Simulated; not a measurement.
System: cuprite Ag2O. Method: rVV10 (plane waves, PAW).

Output (set-up and result lines):

```
Crystal: 6 atoms, lattice volume = 118.220 Å³
Basis set: ecut = 520 eV, 3191 PW (Γ), exchange–correlation on 80×80×80 points (8 copies of the dense FFT grid, shifted against one another)
Bands: 53, of which v1, the nominal top of the filled ones, is band 44 counted from 1 (43 counted from 0)
Symmetry: 48 space group operations
Space group: Pn-3m (ITA 224), of the structure as read, at distance tolerance 4.9e-5 Å
k-points: 35 of 512
Functional: x = rpw86, c = pbe(β = 0.06672455060314922) + rvv10(b = 6.3, C = 0.0093)
SCF iter   1: F=—  HF=-31669.383910 eV  |F-HF|=—  |Δ(HF+E_count)|=         —  Δρ=1.34e-2  dr2=2.02e-1
SCF iter   2: F=—  HF=-31669.338237 eV  |F-HF|=—  |Δ(HF+E_count)|=   4.57e-2  Δρ=3.07e-3  dr2=1.87e-2
  ...
SCF iter   8: F=—  HF=-31669.333373 eV  |F-HF|=—  |Δ(HF+E_count)|=   3.48e-8  Δρ=1.60e-6  dr2=3.25e-9
SCF iter   9: F=-31669.333373 eV  HF=-31669.333373 eV  |F-HF|=8.00e-11  |Δ(HF+E_count)|=  6.62e-10  Δρ=4.35e-7  dr2=2.21e-10
SCF 1 converged in 9 iterations: F = -31669.333373 eV  dr2 = 2.21e-10
SCF converged after 9 iterations
Free energy (F): -31669.333373 eV
Internal energy: -31669.333272 eV  (E = F + TS)
E sigma→0 (E₀):  -31669.333322 eV
Fermi energy:    8.811991 eV
--- Stress (GPa, compression-positive) ---
       -3.823650       0.000000       0.000000
        0.000000      -3.823650       0.000000
        0.000000       0.000000      -3.823650
  P = ⅓ Tr σ = -3.8237 GPa (-38.237 kbar)
```

### Question
Write an input file that could have produced this run (the log leaves some choices open).

### Answer
This is not unique; one that fits is 
Input:
```yaml
crystal:
  lattice:
    - [4.9079124543, 0.0, 0.0]
    - [0.0, 4.9079124543, 0.0]
    - [0.0, 0.0, 4.9079124543]
  atoms:
    - { symbol: Ag, position: [0.75, 0.25, 0.75] }
    - { symbol: Ag, position: [0.25, 0.75, 0.75] }
    - { symbol: Ag, position: [0.75, 0.75, 0.25] }
    - { symbol: Ag, position: [0.25, 0.25, 0.25] }
    - { symbol: O, position: [0.0, 0.0, 0.0] }
    - { symbol: O, position: [0.5, 0.5, 0.5] }
basis:
  ecutwfc: 520
  ecutrho_ratio: 4
  xc_grid: 2
kpoints:
  mp_grid: { grid: [8, 8, 8] }
hamiltonian:
  xc: { exchange: rpw86, correlation: pbe }
  dispersion: rvv10
  pseudopotentials: { kind: paw }
scf:
  occupations: { method: fermi_dirac, width: 0.01 }
  convergence: { dr2_threshold: 0.0000000006 }
output:
  forces: true
  stress: true
  eigenvalues: true
```

The cell is one volume of an energy–volume scan, off the minimum.

The PAW data were made under PBE.

Note: the cell is over a tenth larger than the published one, but it is stretched in the scan, as the negative pressure shows, so its size is not the level's equilibrium volume. Note: the gap of the solid is closed in this run. Note: the run finds no gap at this volume, although the solid has one.

The program is a quantum-chemistry and plane-wave code.
